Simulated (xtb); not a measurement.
# GFN0-xTB run of C4H4NO− (SMILES C=C([O-])CC#N)

Aim: the energy change on altering one bond length of C4H4NO− at GFN0-xTB, from 2 runs. 

The results are computed with xtb 6.7.1.

3 further runs of the same task are left out: 3 set aside as unsound or not needed.

### Step 1. The structure to begin with

The species is C4H4NO− (10 atoms), meant as a singlet with charge -1. As SMILES, `C=C([O-])CC#N`. The coordinates come from a GFN2-xTB relaxation. This is one conformer, not always the lowest.

Bond lengths: C1–C2 1.350 Å, C2–O3 1.254 Å, C2–C4 1.605 Å, C4–C5 1.416 Å, C5–N6 1.153 Å, C1–H7 1.078 Å, C1–H8 1.080 Å, C4–H9 1.093 Å, C4–H10 1.093 Å. Some angles: C1–C2–O3 130.7°, C1–C2–C4 113.7°, O3–C2–C4 115.5°, C2–C4–C5 110.7°, C4–C5–N6 178.9°, C2–C1–H7 121.0°, C2–C1–H8 122.0°, C2–C4–H9 108.5°, C2–C4–H10 107.6°, C5–C4–H9 110.1°.

### Step 2. Energy and gradient at GFN0-xTB

File .CHRG:

```
-1
```

File .UHF:

```
0
```

File geom.xyz:

```xyz
10

C     -0.24615    -1.42112     0.47571
C      0.72355    -0.53808     0.15664
O      1.94724    -0.70841    -0.05797
C      0.21461     0.98292     0.08529
C     -0.71246     1.15166    -0.97137
N     -1.46251     1.26835    -1.83933
H     -0.02878    -2.47282     0.57469
H     -1.27232    -1.11685     0.61677
H     -0.25308     1.23816     1.03999
H      1.08990     1.61618    -0.08042
```

The run is started by

```bash
$ xtb geom.xyz --grad --gfn 0 -P 1 > xtb.out
```

Standard output:

```text
* xtb version 6.7.1
[...]
          :  # basis functions                  32          :
[...]
          :  # electrons                        32          :
[...]
 Zeroth order Hamiltonian       ...        0 min,  0.000 sec ( 16.274%)
[...]
         ::                     SUMMARY                     ::
         :::::::::::::::::::::::::::::::::::::::::::::::::::::
         :: total energy             -18.341551598001 Eh    ::
         :: gradient norm              0.024977292404 Eh/a0 ::
         :: HOMO-LUMO gap              4.108281213547 eV    ::
         ::.................................................::
         :: H0 energy                -17.288686007932 Eh    ::
         :: repulsion energy           0.266612266950 Eh    ::
         :: electrostat energy        -1.292646668918 Eh    ::
         :: -> Gsolv                   0.000000000000 Eh    ::
         ::    -> Gsasa                0.000000000000 Eh    ::
         ::    -> Gshift               0.000000000000 Eh    ::
         :: dispersion energy         -0.003129433740 Eh    ::
         :: short-range corr.         -0.023701754362 Eh    ::
         :: add. restraining           0.000000000000 Eh    ::
         :: total charge              -1.000000000000 e     ::
         :::::::::::::::::::::::::::::::::::::::::::::::::::::
[...]
        16        2.0000           -0.3938893             -10.7183 (HOMO)
        17                         -0.2429127              -6.6100 (LUMO)
[...]
     #   Z          covCN         q      C6AA      α(0)
     1   6 C        2.838    -0.516    46.662    11.159
     2   6 C        2.804     0.503    19.763     7.260
     3   8 O        0.857    -0.657    27.484     7.034
     4   6 C        3.797    -0.287    29.515     7.830
     5   6 C        1.895     0.417    22.610     7.671
     6   7 N        0.911    -0.886    47.329     9.959
     7   1 H        0.926     0.141     1.453     1.885
     8   1 H        0.926     0.143     1.442     1.878
     9   1 H        0.924     0.049     2.327     2.385
    10   1 H        0.924     0.094     1.844     2.124
[...]
     #   Z sym  total        # sym  WBO       # sym  WBO       # sym  WBO
 ---------------------------------------------------------------------------
     1   6 C    3.845 --     2 C    1.654     8 H    0.978     7 H    0.973
                             3 O    0.210
     2   6 C    3.940 --     1 C    1.654     3 O    1.378     4 C    0.867
     3   8 O    1.706 --     2 C    1.378     1 C    0.210
     4   6 C    3.980 --     5 C    1.081    10 H    0.946     9 H    0.944
                             2 C    0.867
     5   6 C    3.814 --     6 N    2.665     4 C    1.081
     6   7 N    2.829 --     5 C    2.665
     7   1 H    0.990 --     1 C    0.973
     8   1 H    0.982 --     1 C    0.978
     9   1 H    0.983 --     4 C    0.944
    10   1 H    0.993 --     4 C    0.946
 ---------------------------------------------------------------------------
[...]
          | TOTAL ENERGY              -18.341551598001 Eh   |
          | GRADIENT NORM               0.024977292404 Eh/α |
          | HOMO-LUMO GAP               4.108281213547 eV   |
           -------------------------------------------------
[...]
```

Standard error:

```text
normal termination of xtb
```

It took 0.03 s on 1 thread of Intel Xeon Platinum 8375C at 2.90GHz (Ice Lake), shared host.

### Step 3. The distorted shape, same level

.CHRG is that of step 2.

.UHF is that of step 2.

File coord:

```
$coord angs
     0.3645630    -3.2462760     0.5613280  C
     1.3342630    -2.3632360     0.2422580  C
     2.5579530    -2.5335660     0.0276480  O
     0.2146100     0.9829200     0.0852900  C
    -0.7124600     1.1516600    -0.9713700  C
    -1.4625100     1.2683500    -1.8393300  N
     0.5819330    -4.2979760     0.6603080  H
    -0.6616070    -2.9420060     0.7023880  H
    -0.2530800     1.2381600     1.0399900  H
     1.0899000     1.6161800    -0.0804200  H
$end
```

The run is started by

```bash
$ xtb coord --grad --gfn 0 | tee out.txt
```

Standard output, shortened:

```text
* xtb version 6.7.1
[...]
          :  # basis functions                  32          :
[...]
          :  # electrons                        32          :
[...]
 Zeroth order Hamiltonian       ...        0 min,  0.000 sec ( 12.102%)
[...]
         ::                     SUMMARY                     ::
         :::::::::::::::::::::::::::::::::::::::::::::::::::::
         :: total energy             -18.279021643328 Eh    ::
         :: gradient norm              0.226055144610 Eh/a0 ::
         :: HOMO-LUMO gap              1.859642226905 eV    ::
         ::.................................................::
         :: H0 energy                -17.216380891658 Eh    ::
         :: repulsion energy           0.259061401650 Eh    ::
         :: electrostat energy        -1.296471101519 Eh    ::
         :: -> Gsolv                   0.000000000000 Eh    ::
         ::    -> Gsasa                0.000000000000 Eh    ::
         ::    -> Gshift               0.000000000000 Eh    ::
         :: dispersion energy         -0.002353275744 Eh    ::
         :: short-range corr.         -0.022877776057 Eh    ::
         :: add. restraining           0.000000000000 Eh    ::
         :: total charge              -1.000000000000 e     ::
         :::::::::::::::::::::::::::::::::::::::::::::::::::::
[...]
        16        2.0000           -0.3948101             -10.7433 (HOMO)
        17                         -0.3264695              -8.8837 (LUMO)
[...]
          | TOTAL ENERGY              -18.279021643328 Eh   |
          | GRADIENT NORM               0.226055144610 Eh/α |
          | HOMO-LUMO GAP               1.859642226905 eV   |
           -------------------------------------------------
[...]
```

Standard error:

```text
normal termination of xtb
```

It took 0.03 s on 1 thread of Intel Xeon Platinum 8375C at 2.90GHz (Ice Lake), shared host.

### Step 4. Results

At GFN0-xTB:

| quantity | value |
| --- | --- |
| first shape: total energy | -18.34155 Eh |
| first shape: HOMO energy | -10.72 eV |
| first shape: LUMO energy | -6.61 eV |
| first shape: HOMO–LUMO gap | 4.11 eV |
| first shape: dispersion energy | -8.22 kJ/mol |
| first shape: largest force on an atom | 0.910 eV/Å |
| first shape: mean polarisability (D4 model) | 59.2 bohr³ |
| distorted shape: total energy | -18.27902 Eh |
| distorted shape: HOMO energy | -10.74 eV |
| distorted shape: LUMO energy | -8.88 eV |
| distorted shape: HOMO–LUMO gap | 1.86 eV |
| distorted shape: dispersion energy | -6.18 kJ/mol |
| distorted shape: largest force on an atom | 8.191 eV/Å |
| distorted shape: mean polarisability (D4 model) | 61.4 bohr³ |
| energy change with the C2–C4 bond stretched from 1.605 to 3.532 Å | 1.702 eV |

With the C2–C4 bond stretched from 1.605 to 3.532 Å the energy rises by 1.70 eV (164 kJ/mol). The first shape isn't relaxed at this level, so the change isn't measured from a minimum. The largest force (first shape) is 0.91 eV/Å: the shape isn't a stationary point for this species at this level.
